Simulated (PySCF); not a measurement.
Symmetry of computed structures. The calculation used PySCF 2.14.0, PBE0-D3(BJ)/def2-SVP geometry optimisation, gas phase. The symmetry is that of the one conformer found, every atom within 0.08 Å of its image; none is proved a minimum here.

Q: Point group, rotor type and polarity of `[cH:1]1[cH:2][cH:3][pH:4][cH:5]1`?

A: Cs; asymmetric top; symmetry number 1; 2 operations, which sort the 10 atoms into 6 sets; dipole 0.73 D, in the ac plane, which is the mirror; heavy atoms equivalent by symmetry: C1/C2, C3/C5.

Q: `[cH:1]1[cH:2][cH:3][c:4](/[N:5]=[N:6]/[c:7]2[cH:8][cH:9][cH:10][cH:11][cH:12]2)[cH:13][cH:14]1` with C3–C4–N5–N6 180°, N5–N6–C7–C8 0° (azobenzene): symmetry, top, dipole?

A: C2h; near-prolate asymmetric top; symmetry number 2; 4 operations, which sort the 24 atoms into 12 sets; dipole forbidden by symmetry (computed 0.00 D); A, B, C = 2738, 294.3, 265.7 MHz; heavy atoms equivalent by symmetry: C1/C10, C2/C11, C3/C12, C4/C7, N5/N6, C8/C13, C9/C14.

Q: What symmetry has (GeH3)3P, `[GeH3][P]([GeH3])[GeH3]`?

A: C3v; oblate symmetric top; symmetry number 3; 6 operations, which sort the 13 atoms into 4 sets; dipole 0.79 D, along the axis.

Q: What symmetry has `C[SiH3]`?

A: C3v; prolate symmetric top; symmetry number 3; 6 operations, which sort the 8 atoms into 4 sets; dipole 0.80 D, along the axis; A, B, C = 55425, 10853, 10853 MHz.

Q: What symmetry has `[CH3:1][C:2]([CH3:3])([F:4])[S:5]([CH3:6])(=[O:7])=[O:8]` with C1–C2–S5–C6 73°?

A: C1; near-prolate asymmetric top; symmetry number 1; this conformer is chiral (no improper operation); dipole 3.49 D; A, B, C = 2333, 1542, 1515 MHz.

Q: What symmetry has `[O:1]=[c:2]1[cH:3][cH:4][c:5]1=[O:6]`?

A: C2v; asymmetric top; symmetry number 2; 4 operations, which sort the 8 atoms into 4 sets; dipole 4.25 D, along b, the twofold axis; heavy atoms equivalent by symmetry: O1/O6, C2/C5, C3/C4.

Run times: 6 timed runs behind this (PBE0-D3(BJ)/def2-SVP geometry optimisation; inputs of 8 to 24 atoms) took 15 s to 6.7 min of wall time each (median 59 s), on 1 to 2 threads of various Arm Neoverse and Intel Xeon processors (where recorded). Some hosts were shared, so the times are rough.
